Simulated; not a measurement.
Results of r²SCAN-D4 (PAW) for 1T (CdI2-type) TiSe2.

Rigid layers of the crystal as relaxed at this level are moved apart or together:

| run | k mesh | layer repeat (Å) | energy against free layers (meV/Å²) | gap on the mesh (eV) |
|---|---|---|---|---|
| 1 | 12×12×6 | 5.71 | -12.40 | 0.000 |
| 2 | 12×12×6 | 5.86 | -15.63 | 0.000 |
| 3 | 12×12×6 | 6.01 | -17.08 | 0.000 |
| 4 | 12×12×6 | 6.21 | -17.42 | 0.000 |
| 5 | 12×12×6 | 6.51 | -15.86 | 0.000 |
| 6 | 12×12×6 | 7.01 | -11.72 | 0.000 |
| 7 | 12×12×4 | 8.01 | -5.59 | 0.000 |
| 8 | 12×12×4 | 10.01 | -1.49 | 0.000 |

The lowest energy of these points lies at a layer repeat of 6.21 Å.

Spin–orbit coupling is not included.
